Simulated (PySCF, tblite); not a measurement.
# C₄H₇N: deprotonation, part 2 of 3

tblite 0.8.0 and PySCF 2.14.0. Atoms count from 0.

### Step 12. Single point (C4H6N radical): wB97X-D3(BJ)/ma-def2-TZVP

Geometry: PBE0-D3(BJ)/ma-def2-SVP, that of another charge or spin state.

What the job is given:

```
{"job": {"kind": "sp", "xc": "wB97X", "basis": "ma-def2-TZVP", "d3": "d3bj", "grid": 2}, "charge": 0, "multiplicity": 2}
C      1.018456    -0.850491     0.318879
C      0.101488     0.269597    -0.066942
C     -1.362920    -0.045358    -0.090735
C      0.524664     1.579892     0.052559
N      0.893985     2.707144     0.129461
H      0.826745    -1.262634     1.345609
H      0.936203    -1.724433    -0.364117
H      2.074594    -0.533558     0.302387
H     -1.960866     0.830722    -0.392634
H     -1.612496    -0.863124    -0.802041
H     -1.772192    -0.383382     0.898739
```

Log:

```text
final grid: 88056 points
cycle   1  E = -210.8803331139  dE = -3.098e-02  |g| = 1.941e-01  |ddm| = 3.026e+00
cycle   2  E = -210.8864503441  dE = -6.117e-03  |g| = 1.632e-01  |ddm| = 6.083e-01
cycle   3  E = -210.8985824008  dE = -1.213e-02  |g| = 4.871e-02  |ddm| = 1.951e-01
cycle   4  E = -210.8996060956  dE = -1.024e-03  |g| = 1.064e-02  |ddm| = 6.987e-02
cycle   5  E = -210.8997716627  dE = -1.656e-04  |g| = 5.317e-03  |ddm| = 8.507e-02
cycle   6  E = -210.8998195523  dE = -4.789e-05  |g| = 1.825e-03  |ddm| = 4.100e-02
cycle   7  E = -210.8998300399  dE = -1.049e-05  |g| = 9.618e-04  |ddm| = 6.077e-03
cycle   8  E = -210.8998331505  dE = -3.111e-06  |g| = 5.781e-04  |ddm| = 4.987e-03
cycle   9  E = -210.8998346547  dE = -1.504e-06  |g| = 1.975e-04  |ddm| = 4.023e-03
cycle  10  E = -210.8998348320  dE = -1.773e-07  |g| = 4.843e-05  |ddm| = 1.550e-03
cycle  11  E = -210.8998348378  dE = -5.822e-09  |g| = 1.731e-05  |ddm| = 5.184e-04
converged SCF energy = -210.8998348378
```

It took 18 s on 1 thread of Arm Neoverse V1, shared host; peak memory 0.81 GiB.

### Step 13. Single point (C4H7N): wB97X-D3(BJ)/ma-def2-TZVP in cyclohexane

Geometry: PBE0-D3(BJ)/ma-def2-SVP.

What the job is given:

```
{"job": {"kind": "sp", "xc": "wB97X", "basis": "ma-def2-TZVP", "d3": "d3bj", "grid": 2, "solvent": "cyclohexane"}, "charge": 0, "multiplicity": 1}
C      1.026605    -0.853607     0.254476
C      0.142146     0.232084    -0.362884
C     -1.350069    -0.041040    -0.161465
C      0.500219     1.550225     0.168422
N      0.779382     2.586427     0.602796
H      0.860344    -0.922720     1.339897
H      0.784302    -1.828866    -0.192895
H      2.093102    -0.649760     0.083678
H      0.347640     0.278326    -1.446978
H     -1.968952     0.741489    -0.622777
H     -1.615872    -1.006272    -0.617168
H     -1.597789    -0.087035     0.909566
```

Log:

```text
final grid: 93432 points
cycle   1  E = -211.5652198026  dE = -2.152e-04  |g| = 2.631e-02  |ddm| = 8.057e-02
cycle   2  E = -211.5651031035  dE =  1.167e-04  |g| = 3.621e-02  |ddm| = 5.041e-02
cycle   3  E = -211.5653628765  dE = -2.598e-04  |g| = 1.943e-03  |ddm| = 1.888e-02
cycle   4  E = -211.5653644411  dE = -1.565e-06  |g| = 5.310e-04  |ddm| = 1.070e-02
cycle   5  E = -211.5653645658  dE = -1.247e-07  |g| = 1.043e-04  |ddm| = 3.480e-03
cycle   6  E = -211.5653645700  dE = -4.226e-09  |g| = 2.968e-05  |ddm| = 5.578e-04
converged SCF energy = -211.5653645700
```

Wall time 8.8 s (1 thread of Arm Neoverse V1, shared host); peak memory 0.79 GiB.

### Step 14. Single point (C₄H₆N−, CC(C)=C=[N-], multiplicity 1): wB97X-D3(BJ)/ma-def2-TZVP in cyclohexane

Geometry: PBE0-D3(BJ)/ma-def2-SVP.

What the job is given:

```
{"job": {"kind": "sp", "xc": "wB97X", "basis": "ma-def2-TZVP", "d3": "d3bj", "grid": 2, "solvent": "cyclohexane"}, "charge": -1, "multiplicity": 1}
C      1.018456    -0.850491     0.318879
C      0.101488     0.269597    -0.066942
C     -1.362920    -0.045358    -0.090735
C      0.524664     1.579892     0.052559
N      0.893985     2.707144     0.129461
H      0.826745    -1.262634     1.345609
H      0.936203    -1.724433    -0.364117
H      2.074594    -0.533558     0.302387
H     -1.960866     0.830722    -0.392634
H     -1.612496    -0.863124    -0.802041
H     -1.772192    -0.383382     0.898739
```

Log:

```text
final grid: 88056 points
cycle   1  E = -210.9887882562  dE = -7.664e-04  |g| = 2.246e-02  |ddm| = 2.735e+00
cycle   2  E = -210.9888303621  dE = -4.211e-05  |g| = 2.437e-02  |ddm| = 8.946e-01
cycle   3  E = -210.9889531344  dE = -1.228e-04  |g| = 4.834e-03  |ddm| = 2.290e-01
cycle   4  E = -210.9889638025  dE = -1.067e-05  |g| = 1.687e-03  |ddm| = 2.787e-01
cycle   5  E = -210.9889669219  dE = -3.119e-06  |g| = 4.125e-04  |ddm| = 2.190e-01
cycle   6  E = -210.9889671506  dE = -2.287e-07  |g| = 1.844e-04  |ddm| = 4.930e-02
cycle   7  E = -210.9889671900  dE = -3.937e-08  |g| = 7.884e-05  |ddm| = 1.514e-02
cycle   8  E = -210.9889671961  dE = -6.150e-09  |g| = 2.229e-05  |ddm| = 4.966e-03
converged SCF energy = -210.9889671961
```

It took 9.3 s on 1 thread of Arm Neoverse V1, shared host; peak memory 0.83 GiB.

### Step 15. Geometry optimisation with GFN2-xTB

This step treats C₄H₆N−, `[CH2-][C@@H](C)C#N`.

What the job is given:

```
{"job": {"kind": "relax", "xc": "GFN2-xTB", "basis": "xTB"}, "charge": -1, "multiplicity": 1}
C      1.042800    -0.859700     0.249200
C      0.131400     0.240700    -0.385900
C     -1.332600    -0.048700    -0.158300
C      0.497700     1.564800     0.147800
N      0.776200     2.582600     0.614100
H      0.773300    -1.830600    -0.201700
H      2.093500    -0.643900     0.072700
H      0.359100     0.287300    -1.442000
H     -1.959900     0.734700    -0.624000
H     -1.625200    -1.009000    -0.611900
H     -1.604700    -0.091000     0.902700
```

Log:

```text
step      E/eV     max force
  0    -397.14701    1.995
  1    -397.25535    2.140
  2    -397.26513    3.430
  3    -397.34019    0.546
  4    -397.35500    0.444
  5    -397.36465    0.275
  6    -397.36686    0.183
  7    -397.36911    0.122
  8    -397.37000    0.107
  9    -397.37092    0.094
 10    -397.37173    0.112
 11    -397.37278    0.116
 12    -397.37376    0.097
 13    -397.37478    0.119
 14    -397.37602    0.124
 15    -397.37775    0.166
 16    -397.38008    0.161
 17    -397.38285    0.136
 18    -397.38564    0.132
 19    -397.38844    0.187
 20    -397.39143    0.221
 21    -397.39440    0.169
 22    -397.39692    0.221
 23    -397.39839    0.305
 24    -397.40228    0.144
 25    -397.40561    0.164
 26    -397.40855    0.141
 27    -397.41138    0.148
 28    -397.41457    0.201
 29    -397.41808    0.319
 30    -397.42319    0.358
 31    -397.43158    0.315
 32    -397.44402    0.293
 33    -397.45203    0.268
 34    -397.44996    0.747
 35    -397.47637    0.331
 36    -397.48947    0.298
 37    -397.49982    0.775
 38    -397.51431    0.276
 39    -397.52124    0.315
 40    -397.53616    0.824
 41    -397.55121    0.412
 42    -397.56604    0.336
 43    -397.60004    0.543
 44    -397.61657    0.347
 45    -397.64160    0.394
 46    -397.65548    0.880
 47    -397.66991    0.528
 48    -397.68174    0.311
 49    -397.69092    0.315
 50    -397.69650    0.408
 51    -397.70427    0.382
 52    -397.71259    0.230
 53    -397.71718    0.156
 54    -397.72097    0.169
 55    -397.72400    0.173
 56    -397.72681    0.138
 57    -397.72957    0.116
 58    -397.73149    0.101
 59    -397.73275    0.109
 60    -397.73375    0.115
 61    -397.73458    0.083
 62    -397.73530    0.063
 63    -397.73590    0.051
 64    -397.73634    0.046
 65    -397.73663    0.035
 66    -397.73677    0.030
 67    -397.73684    0.024
 68    -397.73690    0.019
 69    -397.73695    0.017
 70    -397.73698    0.013
 71    -397.73700    0.011
 72    -397.73701    0.008
```

Step by step: (not every step is listed)

```tsv
step	energy from step 0 (eV)	largest force (eV/Å)
0	0.0000	1.9947
1	-0.1083	2.1400
2	-0.1181	3.4304
3	-0.1932	0.5461
4	-0.2080	0.4439
5	-0.2176	0.2746
6	-0.2198	0.1831
7	-0.2221	0.1220
8	-0.2230	0.1066
13	-0.2278	0.1185
18	-0.2386	0.1317
23	-0.2514	0.3052
28	-0.2676	0.2014
33	-0.3050	0.2676
38	-0.3673	0.2759
43	-0.4530	0.5434
48	-0.5347	0.3114
53	-0.5702	0.1563
58	-0.5845	0.1008
63	-0.5889	0.0510
67	-0.5898	0.0236
68	-0.5899	0.0187
69	-0.5899	0.0166
70	-0.5900	0.0131
71	-0.5900	0.0114
72	-0.5900	0.0085
```

Distances of close pairs at the start and the end, largest changes first:

```tsv
bond	before (Å)	after (Å)	change (Å)
C0–C1	1.564	1.525	-0.038
C1–C3	1.474	1.439	-0.035
C0–H6	1.087	1.112	+0.025
C1–C2	1.510	1.533	+0.024
C1–H7	1.081	1.104	+0.023
C3–N4	1.154	1.166	+0.012
C2–H8	1.106	1.095	-0.012
C2–H9	1.102	1.090	-0.012
```

The final coordinates are the input of the step that follows.

### Step 16. Harmonic vibrations with GFN2-xTB

What the job is given:

```
{"job": {"kind": "ir", "xc": "GFN2-xTB", "basis": "xTB"}, "charge": -1, "multiplicity": 1}
C      0.942333    -0.977834    -0.090103
C      0.014498     0.130191    -0.578300
C     -1.413269    -0.021295    -0.040337
C      0.615205     1.354489    -0.120406
N      1.265667     2.214614     0.322729
H      1.943216    -0.838950    -0.553166
H      1.088837    -0.873416     1.007200
H     -0.013370     0.138567    -1.681857
H     -2.071237     0.772757    -0.407595
H     -1.817642    -0.986713    -0.344270
H     -1.402676     0.014902     1.048949
```

Log:

```text
mode    cm-1     km/mol
  1     179.2      2.02
  2     197.0     14.41
  3     249.0     22.34
  4     299.3      2.36
  5     349.7     18.47
  6     441.2      4.44
  7     548.3      2.16
  8     844.1     20.42
  9     853.8    127.54
 10     949.7     42.38
 11     970.0      5.66
 12    1072.6     25.17
 13    1102.9      8.97
 14    1163.8     10.63
 15    1254.8     12.54
 16    1297.7     17.86
 17    1386.5      4.15
 18    1501.2      2.05
 19    1513.8      3.31
 20    1535.2     33.20
 21    2253.7    658.42
 22    2707.2    444.90
 23    2724.8    375.13
 24    2805.6    181.54
 25    2930.4    115.11
 26    2990.7     85.91
 27    3004.4     57.21
ZPE 222.066  H(298)-E 240.456  G(298)-E 146.743 kJ/mol  S 314.31 J/(mol K)
```

The strongest bands and the atoms that carry them (share of the mass-weighted mode):

```tsv
cm⁻¹	km/mol	atoms
854	127.5	C0 47 %, C1 14 %, H8 11 %
2254	658.4	C3 60 %, N4 38 %
2707	444.9	H6 50 %, H5 41 %
2725	375.1	H5 52 %, H6 44 %
2806	181.5	H7 93 %
2930	115.1	H8 92 %
2991	85.9	H9 78 %, H10 13 %
3004	57.2	H10 80 %, H9 15 %
```

### Step 17. Relaxing the molecule at PBE0-D3(BJ)/ma-def2-SVP

This step treats C4H6N−, `[CH2-][C@@H](C)C#N`.

The job, as its differences from that of step 16:

```diff
@@ -1,2 +1,2 @@
-{"job": {"kind": "ir", "xc": "GFN2-xTB", "basis": "xTB"}, "charge": -1, "multiplicity": 1}
+{"job": {"xc": "PBE0", "basis": "ma-def2-SVP", "d3": "d3bj", "grid": 1, "kind": "geom"}, "charge": -1, "multiplicity": 1}
 C      0.942333    -0.977834    -0.090103
```

Log:

```text
step   0  E = -210.32861680  max force = 0.019800
step   1  E = -210.33307590  max force = 0.006078
step   2  E = -210.33354484  max force = 0.002157
step   3  E = -210.33359954  max force = 0.000539
step   4  E = -210.33360295  max force = 0.000157
optimisation converged
```

It took 19 s on 1 thread of Arm Neoverse V1, shared host.

Along the way:

```tsv
step	energy from step 0 (eV)	largest force component (eV/Å)
0	0.0000	1.0182
1	-0.1213	0.3125
2	-0.1341	0.1109
3	-0.1356	0.0277
4	-0.1357	0.0081
```

Distances of close pairs at the start and the end, largest changes first:

```tsv
bond	before (Å)	after (Å)	change (Å)
C1–C3	1.439	1.487	+0.048
C2–H10	1.090	1.102	+0.012
C2–H8	1.095	1.106	+0.011
C2–H9	1.090	1.100	+0.010
C0–C1	1.525	1.518	-0.007
C0–H5	1.112	1.107	-0.004
C1–H7	1.104	1.108	+0.004
C0–H6	1.112	1.110	-0.002
```

The next job starts from the end point, and lists it.

```tsv
at the end point	value
point group (found at 0.08 Å tolerance)	C1
rotational constants (GHz, main isotopes)	8.217, 4.036, 2.964
```

### Step 18. Harmonic vibrations (C4H6N−, [CH2-][C@@H](C)C#N, multiplicity 1): PBE0-D3(BJ)/ma-def2-SVP

What the job is given:

```
{"job": {"xc": "PBE0", "basis": "ma-def2-SVP", "d3": "d3bj", "grid": 2, "kind": "hessian"}, "charge": -1, "multiplicity": 1}
C      0.896082    -1.080919    -0.095049
C      0.073087     0.122374    -0.519296
C     -1.382875     0.038922    -0.047820
C      0.633225     1.432377    -0.093360
N      1.154902     2.412031     0.268419
H      1.897985    -1.052644    -0.566106
H      1.036167    -1.071976     1.005659
H      0.063454     0.177923    -1.625838
H     -1.990388     0.909377    -0.358156
H     -1.816943    -0.889525    -0.448277
H     -1.415868    -0.029589     1.051878
```

Log:

```text
coarse grid: 9128 points
cycle   1  E = -210.1894197996  dE =  3.387e-01  |g| = 6.090e-01  |ddm| = 4.119e+00
cycle   2  E = -209.5356368888  dE =  6.538e-01  |g| = 1.346e+00  |ddm| = 1.126e+02
cycle   3  E = -210.2831050169  dE = -7.475e-01  |g| = 2.552e-01  |ddm| = 1.117e+02
cycle   4  E = -210.2993334939  dE = -1.623e-02  |g| = 1.453e-01  |ddm| = 1.454e+00
cycle   5  E = -210.3028488785  dE = -3.515e-03  |g| = 7.346e-02  |ddm| = 7.128e-01
cycle   6  E = -210.3041911492  dE = -1.342e-03  |g| = 1.290e-02  |ddm| = 2.818e-01
cycle   7  E = -210.3042337467  dE = -4.260e-05  |g| = 2.371e-03  |ddm| = 9.799e-02
cycle   8  E = -210.3042354159  dE = -1.669e-06  |g| = 9.113e-04  |ddm| = 4.368e-02
final grid: 88056 points
cycle   9  E = -210.3336155935  dE = -1.718e-05  |g| = 5.654e-03  |ddm| = 2.711e-01
cycle  10  E = -210.3336090698  dE =  6.524e-06  |g| = 7.452e-03  |ddm| = 6.527e-02
cycle  11  E = -210.3336245711  dE = -1.550e-05  |g| = 1.391e-03  |ddm| = 4.661e-02
cycle  12  E = -210.3336250595  dE = -4.885e-07  |g| = 3.492e-04  |ddm| = 4.736e-03
cycle  13  E = -210.3336250837  dE = -2.413e-08  |g| = 1.334e-04  |ddm| = 1.672e-03
cycle  14  E = -210.3336250885  dE = -4.840e-09  |g| = 3.257e-05  |ddm| = 1.663e-03
cycle  15  E = -210.3336250889  dE = -3.964e-10  |g| = 1.026e-05  |ddm| = 7.818e-04
cycle  16  E = -210.3336250889  dE = -4.724e-11  |g| = 1.736e-06  |ddm| = 5.296e-04
converged SCF energy = -210.3336250889

mode    cm-1
  1     193.3
  2     218.8
  3     255.6
  4     278.9
  5     386.7
  6     520.6
  7     579.8
  8     765.0
  9     783.1
 10     892.1
 11     946.8
 12    1061.8
 13    1107.4
 14    1170.9
 15    1259.6
 16    1288.4
 17    1355.6
 18    1423.9
 19    1441.2
 20    1465.6
 21    2281.7
 22    2994.7
 23    3004.7
 24    3016.1
 25    3065.9
 26    3112.3
 27    3147.4
ZPE 227.398  H(298)-E 245.532  G(298)-E 152.295 kJ/mol  S 312.72 J/(mol K)
```

It took 2.8 min on 1 thread of Arm Neoverse V1, shared host; peak memory 1.8 GiB.

Zero-point energy 227.40 kJ/mol (xTB gave 222.07).

### Step 19. Single point (C₄H₆N−, [CH2-][C@@H](C)C#N, multiplicity 1): wB97X-D3(BJ)/ma-def2-TZVP

Geometry: PBE0-D3(BJ)/ma-def2-SVP.

The job, as its differences from that of step 18:

```diff
@@ -1,2 +1,2 @@
-{"job": {"xc": "PBE0", "basis": "ma-def2-SVP", "d3": "d3bj", "grid": 2, "kind": "hessian"}, "charge": -1, "multiplicity": 1}
+{"job": {"kind": "sp", "xc": "wB97X", "basis": "ma-def2-TZVP", "d3": "d3bj", "grid": 2}, "charge": -1, "multiplicity": 1}
 C      0.896082    -1.080919    -0.095049
```

Log:

```text
coarse grid: 9128 points
cycle   1  E = -210.8192287749  dE =  4.647e-01  |g| = 6.038e-01  |ddm| = 2.467e+00
cycle   2  E = -210.8086235865  dE =  1.061e-02  |g| = 7.405e-01  |ddm| = 2.577e+00
cycle   3  E = -210.9214417244  dE = -1.128e-01  |g| = 9.910e-02  |ddm| = 1.001e+00
cycle   4  E = -210.9234895915  dE = -2.048e-03  |g| = 5.001e-02  |ddm| = 2.226e-01
cycle   5  E = -210.9242038032  dE = -7.142e-04  |g| = 1.014e-02  |ddm| = 2.772e-01
cycle   6  E = -210.9242741810  dE = -7.038e-05  |g| = 4.054e-03  |ddm| = 1.904e-01
cycle   7  E = -210.9242961214  dE = -2.194e-05  |g| = 1.553e-03  |ddm| = 1.788e-01
cycle   8  E = -210.9243016797  dE = -5.558e-06  |g| = 5.661e-04  |ddm| = 1.487e-01
final grid: 88056 points
cycle   9  E = -210.9091685161  dE = -3.626e-05  |g| = 2.254e-03  |ddm| = 1.020e-01
cycle  10  E = -210.9091693823  dE = -8.662e-07  |g| = 1.697e-03  |ddm| = 2.309e-02
cycle  11  E = -210.9091700699  dE = -6.876e-07  |g| = 4.755e-04  |ddm| = 1.063e-02
cycle  12  E = -210.9091701347  dE = -6.481e-08  |g| = 3.288e-04  |ddm| = 7.132e-03
cycle  13  E = -210.9091701658  dE = -3.110e-08  |g| = 6.727e-05  |ddm| = 3.825e-03
cycle  14  E = -210.9091701727  dE = -6.865e-09  |g| = 3.645e-05  |ddm| = 3.505e-03
converged SCF energy = -210.9091701727
```

Wall time 9.6 s (1 thread of Arm Neoverse V1, shared host).

### Step 20. Single point (C₄H₆N radical): wB97X-D3(BJ)/ma-def2-TZVP

Geometry: PBE0-D3(BJ)/ma-def2-SVP, that of another charge or spin state.

The job, as its differences from that of step 19:

```diff
@@ -1,2 +1,2 @@
-{"job": {"kind": "sp", "xc": "wB97X", "basis": "ma-def2-TZVP", "d3": "d3bj", "grid": 2}, "charge": -1, "multiplicity": 1}
+{"job": {"kind": "sp", "xc": "wB97X", "basis": "ma-def2-TZVP", "d3": "d3bj", "grid": 2}, "charge": 0, "multiplicity": 2}
 C      0.896082    -1.080919    -0.095049
```

Log:

```text
final grid: 88056 points
cycle   1  E = -210.8350747392  dE = -3.965e-02  |g| = 2.495e-01  |ddm| = 1.113e+00
cycle   2  E = -210.8432785273  dE = -8.204e-03  |g| = 2.184e-01  |ddm| = 3.801e-01
cycle   3  E = -210.8640300709  dE = -2.075e-02  |g| = 5.997e-02  |ddm| = 1.704e-01
cycle   4  E = -210.8654925920  dE = -1.463e-03  |g| = 8.643e-03  |ddm| = 4.077e-02
cycle   5  E = -210.8655846837  dE = -9.209e-05  |g| = 3.051e-03  |ddm| = 3.178e-02
cycle   6  E = -210.8655971749  dE = -1.249e-05  |g| = 9.061e-04  |ddm| = 1.179e-02
cycle   7  E = -210.8655984656  dE = -1.291e-06  |g| = 3.266e-04  |ddm| = 4.206e-03
cycle   8  E = -210.8655985974  dE = -1.318e-07  |g| = 1.393e-04  |ddm| = 8.700e-04
cycle   9  E = -210.8655986306  dE = -3.321e-08  |g| = 5.772e-05  |ddm| = 4.336e-04
cycle  10  E = -210.8655986395  dE = -8.904e-09  |g| = 3.290e-05  |ddm| = 1.868e-04
converged SCF energy = -210.8655986395
```

Run time: 17 s. Hardware: 1 thread of Arm Neoverse V1, shared host; peak memory 0.74 GiB.

### Step 21. Single point (C4H6N−, [CH2-][C@@H](C)C#N, multiplicity 1): wB97X-D3(BJ)/ma-def2-TZVP in cyclohexane

Geometry: PBE0-D3(BJ)/ma-def2-SVP.

The job, as its differences from that of step 20:

```diff
@@ -1,2 +1,2 @@
-{"job": {"kind": "sp", "xc": "wB97X", "basis": "ma-def2-TZVP", "d3": "d3bj", "grid": 2}, "charge": 0, "multiplicity": 2}
+{"job": {"kind": "sp", "xc": "wB97X", "basis": "ma-def2-TZVP", "d3": "d3bj", "grid": 2, "solvent": "cyclohexane"}, "charge": -1, "multiplicity": 1}
 C      0.896082    -1.080919    -0.095049
```

Log:

```text
final grid: 88056 points
cycle   1  E = -210.9552091709  dE = -7.163e-04  |g| = 1.855e-02  |ddm| = 9.048e-01
cycle   2  E = -210.9552722329  dE = -6.306e-05  |g| = 1.660e-02  |ddm| = 3.350e-01
cycle   3  E = -210.9553381213  dE = -6.589e-05  |g| = 3.394e-03  |ddm| = 1.029e-01
cycle   4  E = -210.9553426694  dE = -4.548e-06  |g| = 2.322e-03  |ddm| = 1.141e-01
cycle   5  E = -210.9553446296  dE = -1.960e-06  |g| = 3.297e-04  |ddm| = 6.782e-02
cycle   6  E = -210.9553447679  dE = -1.383e-07  |g| = 1.362e-04  |ddm| = 3.098e-02
cycle   7  E = -210.9553447905  dE = -2.254e-08  |g| = 4.722e-05  |ddm| = 1.361e-02
cycle   8  E = -210.9553447930  dE = -2.533e-09  |g| = 1.395e-05  |ddm| = 4.317e-03
converged SCF energy = -210.9553447930
```

Wall time 9.3 s (1 thread of Arm Neoverse V1, shared host); peak memory 0.74 GiB.

### Step 22. Deprotonation: wB97X-D3(BJ)/ma-def2-TZVP

This step combines the energies above: geometries from PBE0-D3(BJ)/ma-def2-SVP, zero-point and thermal terms from PBE0-D3(BJ)/ma-def2-SVP.

What the job is given:

```
{"job": {"kind": "ac", "geom": {"xc": "PBE0", "basis": "ma-def2-SVP", "d3": "d3bj", "grid": 1}, "hess": 1, "level": {"xc": "wB97X", "basis": "ma-def2-TZVP", "d3": "d3bj", "solvents": ["cyclohexane"]}}, "charge": 0, "multiplicity": 1}
C      1.026605    -0.853607     0.254476
C      0.142146     0.232084    -0.362884
C     -1.350069    -0.041040    -0.161465
C      0.500219     1.550225     0.168422
N      0.779382     2.586427     0.602796
H      0.860344    -0.922720     1.339897
H      0.784302    -1.828866    -0.192895
H      2.093102    -0.649760     0.083678
H      0.347640     0.278326    -1.446978
H     -1.968952     0.741489    -0.622777
H     -1.615872    -1.006272    -0.617168
H     -1.597789    -0.087035     0.909566
```

Output (the driver's rows laid out field by field):

```text
deprotonation site by site, wB97X-D3(BJ)/ma-def2-TZVP // PBE0-D3(BJ)/ma-def2-SVP

row 1
  formula                 C4H6N
  charge                  -1
  multiplicity            1
  smiles                  CC(C)=C=[N-]
  kept                    yes
  pieces                  1
  point_group             Cs
  atom                    1
  element                 C
  electronic              1622.72
  enthalpy                1587.68
  free_energy             1552.96
  solution                cyclohexane 1443.57
  vertical_detachment_ev  1.175
  share_gas               1.0
  share_solution          cyclohexane 1.0

row 2
  formula                 C4H6N
  charge                  -1
  multiplicity            1
  smiles                  [CH2-][C@@H](C)C#N
  kept                    yes
  pieces                  1
  point_group             C1
  atom                    0
  element                 C
  electronic              1711.54
  enthalpy                1675.37
  free_energy             1643.13
  solution                cyclohexane 1533.19
  vertical_detachment_ev  1.186
  share_gas               1.596e-16
  share_solution          cyclohexane 1.992e-16
```

Wall time 11 min (1 thread of Arm Neoverse V1, shared host); peak memory 0.74 GiB.

Energy needed to remove a proton (kJ/mol, gas phase, 298 K for the thermal columns):

```tsv
site	product	electronic	enthalpy	free energy
C1	CC(C)=C=[N-]	1622.7	1587.7	1553.0
C0	[CH2-][C@@H](C)C#N	1711.5	1675.4	1643.1
```

Free energies in a continuum (kJ/mol, same sign; the bare proton is left unsolvated, so these are no solution acidities or basicities): cyclohexane: C1 1443.6, C0 1533.2.

[end of part 2 of 3]
